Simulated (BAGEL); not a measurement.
**triplet C3H6S at 3 levels**

Wanted: a comparison of 3 runs (ROHF/6-31G*, ROHF/cc-pVDZ, UHF/cc-pVDZ) of triplet C3H6S. 

The results are computed with BAGEL 1.2.2.

### Step 1. The structure to begin with

C3H6S: 10 atoms, total charge 0, spin state triplet. As SMILES of the parent species, `C1CSC1`. Geometry: relaxed at PBE0-D4/def2-TZVP. That shape belongs to the parent species and isn't relaxed for this state.

Bond lengths: C1–C2 1.533 Å, C2–S3 1.830 Å, C1–C4 1.533 Å, S3–C4 1.830 Å, C1–H5 1.093 Å, C1–H6 1.091 Å, C2–H7 1.092 Å, C2–H8 1.089 Å, C4–H9 1.089 Å, C4–H10 1.092 Å. Some angles: C1–C2–S3 90.9°, C2–C1–C4 96.0°, C2–S3–C4 77.0°, C1–C4–S3 90.9°, C1–C2–H7 113.4°, C1–C2–H8 116.6°, S3–C2–H7 111.0°, S3–C2–H8 114.5°, C2–C1–H5 115.7°, C2–C1–H6 110.3°.

### Step 2. A single-point energy at ROHF/6-31G(d) (density fitting with cc-pvqz-jkfit, spherical functions) (run 1)

Contents of job.json:

```json
{ "bagel": [

{
  "title": "molecule",
  "basis": "6-31gs.json",
  "df_basis": "cc-pvqz-jkfit",
  "angstrom": true,
  "geometry": [
    { "atom": "C", "xyz": [   -0.553650,    0.401340,   -0.248380 ] },
    { "atom": "C", "xyz": [   -0.269940,   -1.103970,   -0.307740 ] },
    { "atom": "S", "xyz": [    0.943050,   -0.957110,    1.055030 ] },
    { "atom": "C", "xyz": [    0.727570,    0.775450,    0.505620 ] },
    { "atom": "H", "xyz": [   -0.696780,    0.894710,   -1.212880 ] },
    { "atom": "H", "xyz": [   -1.428770,    0.596740,    0.373390 ] },
    { "atom": "H", "xyz": [    0.217860,   -1.417360,   -1.232630 ] },
    { "atom": "H", "xyz": [   -1.107750,   -1.767310,   -0.096730 ] },
    { "atom": "H", "xyz": [    0.624440,    1.496320,    1.315660 ] },
    { "atom": "H", "xyz": [    1.543970,    1.081200,   -0.151340 ] }
  ]
},
{ "title": "rohf", "nopen": 2 },
{ "title": "print", "file": "orbitals.molden", "orbitals": true }

]}
```

The basis set 6-31G* is read from a file made from the Basis Set Exchange's data (not shown).

Run with:

```sh
$ BAGEL_NUM_THREADS=1 BAGEL job.json > job.out
```

Output:

```text
* using 1 threads per process

  ===============================================================
  ===============================================================

  *** Geometry ***

  { "atom" : "C", "xyz" : [     -1.046247,      0.758423,     -0.469370 ] },
  { "atom" : "C", "xyz" : [     -0.510113,     -2.086201,     -0.581544 ] },
  { "atom" : "S", "xyz" : [      1.782106,     -1.808676,      1.993718 ] },
[... 6 lines of this table left out ...]
  { "atom" : "H", "xyz" : [      2.917680,      2.043172,     -0.285991 ] },

  Number of auxiliary basis functions:      772

  Since a DF basis is specified, we compute 2- and 3-index integrals:
    o Being stored without compression. Storage requirement is 0.032 GB

  Number of basis functions:       72
  Number of electrons      :       40

    * METHOD: MOLECULE                             1.08

  *** Open-shell HF ***

  === Nuclear Repulsion ===
   165.2186187261

      * DIIS with orbital gradients will be used.

  === ROHF iteration (6-31gs.json) ===
      0       -514.30455263          0.02718577           0.30
      1       -514.39319261          0.01078621           0.30
      2       -514.40877689          0.00573626           0.30
[... 16 lines of this table left out ...]
     19       -514.41419477          0.00000001           0.30
    * SCF iteration converged.

    * S^2 (ROHF) is 2.0000

    * Permanent dipole moment:
           (    0.266056,    -0.336208,     0.450568) a.u.

    * METHOD: ROHF                                 6.27

    * METHOD: PRINT                                0.03

  ===============================================================
```

Run time: 7.8 s. Hardware: 1 thread of Arm Neoverse N1, shared host; peak memory 0.14 GiB.

### Step 3. A single-point energy at ROHF/cc-pVDZ (density fitting with cc-pvqz-jkfit) (run 2)

Contents of calc.json:

```json
{ "bagel": [

{
  "title": "molecule",
  "basis": "cc-pvdz.json",
  "df_basis": "cc-pvqz-jkfit",
  "angstrom": "true",
  "geometry": [
    { "atom": "C", "xyz": [   -0.553650,    0.401340,   -0.248380 ] },
    { "atom": "C", "xyz": [   -0.269940,   -1.103970,   -0.307740 ] },
    { "atom": "S", "xyz": [    0.943050,   -0.957110,    1.055030 ] },
    { "atom": "C", "xyz": [    0.727570,    0.775450,    0.505620 ] },
    { "atom": "H", "xyz": [   -0.696780,    0.894710,   -1.212880 ] },
    { "atom": "H", "xyz": [   -1.428770,    0.596740,    0.373390 ] },
    { "atom": "H", "xyz": [    0.217860,   -1.417360,   -1.232630 ] },
    { "atom": "H", "xyz": [   -1.107750,   -1.767310,   -0.096730 ] },
    { "atom": "H", "xyz": [    0.624440,    1.496320,    1.315660 ] },
    { "atom": "H", "xyz": [    1.543970,    1.081200,   -0.151340 ] }
  ]
},
{ "title": "rohf", "nopen": 2 },
{ "title": "print", "file": "orbitals.molden", "orbitals": "true" }

]}
```

The basis set cc-pVDZ is read from a file made from the Basis Set Exchange's data (not shown).

Run with:

```sh
$ BAGEL_NUM_THREADS=1 BAGEL calc.json > calc.out
```

Output:

```text
* using 1 threads per process

  ===============================================================
  ===============================================================

  *** Geometry ***

  { "atom" : "C", "xyz" : [     -1.046247,      0.758423,     -0.469370 ] },
  { "atom" : "C", "xyz" : [     -0.510113,     -2.086201,     -0.581544 ] },
  { "atom" : "S", "xyz" : [      1.782106,     -1.808676,      1.993718 ] },
[... 6 lines of this table left out ...]
  { "atom" : "H", "xyz" : [      2.917680,      2.043172,     -0.285991 ] },

  Number of auxiliary basis functions:      772

  Since a DF basis is specified, we compute 2- and 3-index integrals:
    o Being stored without compression. Storage requirement is 0.050 GB

  Number of basis functions:       90
  Number of electrons      :       40

    * METHOD: MOLECULE                             1.13

  *** Open-shell HF ***

  === Nuclear Repulsion ===
   165.2186187261

      * DIIS with orbital gradients will be used.

  === ROHF iteration (cc-pvdz.json) ===
      0       -514.27417419          0.02671969           0.39
      1       -514.39752807          0.01418964           0.38
      2       -514.42540697          0.00819596           0.38
[... 16 lines of this table left out ...]
     19       -514.43760702          0.00000001           0.39
    * SCF iteration converged.

    * S^2 (ROHF) is 2.0000

    * Permanent dipole moment:
           (    0.190364,    -0.247788,     0.339080) a.u.

    * METHOD: ROHF                                 8.10

    * METHOD: PRINT                                0.03

  ===============================================================
```

It took 9.6 s on 1 thread of Arm Neoverse N1, shared host; peak memory 0.17 GiB.

### Step 4. A single-point energy at UHF/cc-pVDZ (density fitting with cc-pvqz-jkfit) (run 3)

Contents of calc.json:

```json
{ "bagel" : [

{
  "title" : "molecule",
  "basis" : "cc-pvdz.json",
  "df_basis" : "cc-pvqz-jkfit",
  "angstrom" : true,
  "geometry" : [
    { "atom" : "C", "xyz" : [      -0.553650,       0.401340,      -0.248380 ] },
    { "atom" : "C", "xyz" : [      -0.269940,      -1.103970,      -0.307740 ] },
    { "atom" : "S", "xyz" : [       0.943050,      -0.957110,       1.055030 ] },
    { "atom" : "C", "xyz" : [       0.727570,       0.775450,       0.505620 ] },
    { "atom" : "H", "xyz" : [      -0.696780,       0.894710,      -1.212880 ] },
    { "atom" : "H", "xyz" : [      -1.428770,       0.596740,       0.373390 ] },
    { "atom" : "H", "xyz" : [       0.217860,      -1.417360,      -1.232630 ] },
    { "atom" : "H", "xyz" : [      -1.107750,      -1.767310,      -0.096730 ] },
    { "atom" : "H", "xyz" : [       0.624440,       1.496320,       1.315660 ] },
    { "atom" : "H", "xyz" : [       1.543970,       1.081200,      -0.151340 ] }
  ]
},

{ "title" : "uhf", "nopen" : 2 },

{ "title" : "print", "file" : "orbitals.molden", "orbitals" : true }

]}
```

The basis set cc-pVDZ is read from a file made from the Basis Set Exchange's data (not shown).

Run with:

```sh
$ BAGEL_NUM_THREADS=1 BAGEL calc.json > calc.out
```

Output:

```text
* using 1 threads per process

  ===============================================================
  ===============================================================

  *** Geometry ***

  { "atom" : "C", "xyz" : [     -1.046247,      0.758423,     -0.469370 ] },
  { "atom" : "C", "xyz" : [     -0.510113,     -2.086201,     -0.581544 ] },
  { "atom" : "S", "xyz" : [      1.782106,     -1.808676,      1.993718 ] },
[... 6 lines of this table left out ...]
  { "atom" : "H", "xyz" : [      2.917680,      2.043172,     -0.285991 ] },

  Number of auxiliary basis functions:      772

  Since a DF basis is specified, we compute 2- and 3-index integrals:
    o Being stored without compression. Storage requirement is 0.050 GB

  Number of basis functions:       90
  Number of electrons      :       40

    * METHOD: MOLECULE                             1.13

  *** Open-shell HF ***

  === Nuclear Repulsion ===
   165.2186187261

      * DIIS with orbital gradients will be used.

  === UHF iteration (cc-pvdz.json) ===
      0       -514.27417419          0.02671969           0.38
      1       -514.40369877          0.01402288           0.38
      2       -514.43203716          0.00804783           0.38
[... 19 lines of this table left out ...]
     22       -514.44389835          0.00000001           0.38
    * SCF iteration converged.

    * S^2 (UHF) is 2.0200

    * Permanent dipole moment:
           (    0.195996,    -0.252729,     0.343586) a.u.

    * METHOD: UHF                                  9.16

    * METHOD: PRINT                                0.03

  ===============================================================
```

It took 11 s on 1 thread of Arm Neoverse N1, shared host; peak memory 0.17 GiB.

### Step 5. Overview of the runs

| run | level | energy (Eh) | dipole moment (D) | ⟨S²⟩ | wall time |
| --- | --- | --- | --- | --- | --- |
| 1 | ROHF/6-31G* (density fitting with cc-pvqz-jkfit, spherical functions) | -514.414195 | 1.58 | 2.000 | 7.8 s |
| 2 | ROHF/cc-pVDZ (density fitting with cc-pvqz-jkfit) | -514.437607 | 1.17 | 2.000 | 9.6 s |
| 3 | UHF/cc-pVDZ (density fitting with cc-pvqz-jkfit) | -514.443898 | 1.19 | 2.020 | 11 s |

### Step 6. Summary of results

| quantity | value |
| --- | --- |
| run 3: total energy | -514.44390 Eh |
| run 3: dipole moment | 1.19 D |
| run 3: ⟨S²⟩ | 2.020 |

**Reading.** The dipole moment (its size) runs from 1.17 D (ROHF/cc-pVDZ) to 1.58 D (ROHF/6-31G*). All runs together took 28 s, the longest 11 s.
